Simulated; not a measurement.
in.yaml

```yaml
crystal:
  periodic: [false, false, false]
  atoms:
    - {symbol: Al, position_ang: [0.000000, 0.000000, 0.565388]}
    - {symbol: C, position_ang: [0.000000, 0.000000, -1.279659]}
    - {symbol: H, position_ang: [0.000000, 1.432477, 1.238502]}
    - {symbol: H, position_ang: [0.000000, -1.432476, 1.238502]}
    - {symbol: H, position_ang: [0.000000, 0.000000, -2.363348]}
basis:
  gaussian: {orbitals: cc-pVDZ}
magnetization: {spin_polarized: true, initial_magnetization: 2}
hamiltonian: {xc: {name: revPBE}}
```

```sh
$ dft run in.yaml --threads 1 --pin off --events-out ev --progress --plain --max-ram 4096MiB --backend cpu
```

Log:

```
607 factors; their error is unknown
mean field evaluation 1: about -7674.0734 eV, gradient 2.1e1 eV
mean field evaluation 2: about -7670.1994 eV, gradient 3.0e1 eV
mean field evaluation 4: about -7676.9657 eV, gradient 8.4e-1 eV
mean field evaluation 8: about -7676.9470 eV, gradient 4.9e-2 eV
mean field evaluation 16: about -7676.9470 eV, gradient 1.5e-5 eV
mean field -7676.94700867 eV, -282.1225989472 hartree, gradient 1.5e-5 eV, S^2 2.006947; 0 other end points of the search recorded, 0 dependent functions left out
reference -7676.94705657 eV, -282.1226007075 hartree; 12, 10 occupied and 35, 37 virtual orbitals, 607 factors
Total energy: -7676.94705657 eV, -282.1226007075 hartree
```

Ran on 1 thread of AMD EPYC 7R13, shared host: 0.79 s wall, 0.18 GiB peak host memory.
